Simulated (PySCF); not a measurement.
The vertical singlet excitations below were computed for one of the candidates. Method: PySCF 2.14.0, density-fitted response routines, TDDFT B3LYP/def2-SVPD, vertical, gas phase, core orbitals frozen in the response. Geometries: PBE0-D3(BJ)/def2-SVP, one conformer each.

| state | E (eV) | f | main configurations (H = HOMO, L = LUMO) |
| --- | --- | --- | --- |
| S1 | 5.07 | 0.0035 | H→L (97%) |
| S2 | 5.75 | 0.0089 | H→L+1 (94%) |
| S3 | 5.84 | 0.0077 | H→L+2 (94%) |
| S4 | 6.11 | 0.0026 | H→L+3 (94%) |
| S5 | 6.28 | 0.0066 | H-1→L (91%) |
| S6 | 6.69 | 0.0089 | H→L+4 (92%) |
| S7 | 6.89 | 0.011 | H→L+5 (86%) |
| S8 | 7.11 | 0.0019 | H-1→L+1 (66%), H→L+6 (9%), H-1→L+2 (9%) |
| S9 | 7.16 | 0.033 | H→L+7 (78%) |
| S10 | 7.21 | 0.048 | H-1→L+2 (83%) |

Triplets computed (Tamm–Dancoff): 5.00, 5.66, 5.76, 6.02 eV.

Question: Which candidate is it?
A. `CC[C@H](N)CN` (1,2-butanediamine)
B. `CNCCCN` (N-methyl-1,3-propanediamine)
C. `CCNCCN` (N-ethylethylenediamine)

Answer: B. Its S1, at 5.07 eV, is the lowest among the candidates; the nearest of the others has S1 at 5.71 eV. S1 is HOMO→LUMO (97%). Löwdin shares by element: HOMO nitrogen 55% or more, carbon 23% or more (atoms not listed hold the other 23%); LUMO hydrogen 26% or more, carbon 15% or more, nitrogen 10% or more (atoms not listed hold the other 49%). At the same level the other candidates give, for their lowest levels:
- `CCNCCN`: 5.71 eV (f 0.003); 6.07 eV (f 0.025); 6.33 eV (f 0.017); 6.43 eV (f 0.034); 6.69 eV (f 0.026); T1 5.52 eV; HOMO -6.32, LUMO 0.34 eV
- `CC[C@H](N)CN`: 5.84 eV (f 0.003); 6.26 eV (f 0.037); 6.57 eV (f 0.005); 6.60 eV (f 0.015); 6.96 eV (f 0.003); T1 5.64 eV; HOMO -6.42, LUMO 0.36 eV

The values belong to the conformer `[CH3:1][NH:2][CH2:3][CH2:4][CH2:5][NH2:6]`: C1–N2–C3–C4 71°, N2–C3–C4–C5 67°, C3–C4–C5–N6 -64°, H–N6–C5–C4 177°, H–N6–C5–C4 -65°.

Time and hardware: 3 timed runs behind this (TDDFT B3LYP/def2-SVPD; inputs of 18 atoms) took 51 to 85 s of wall time each, on one thread (processor not recorded).
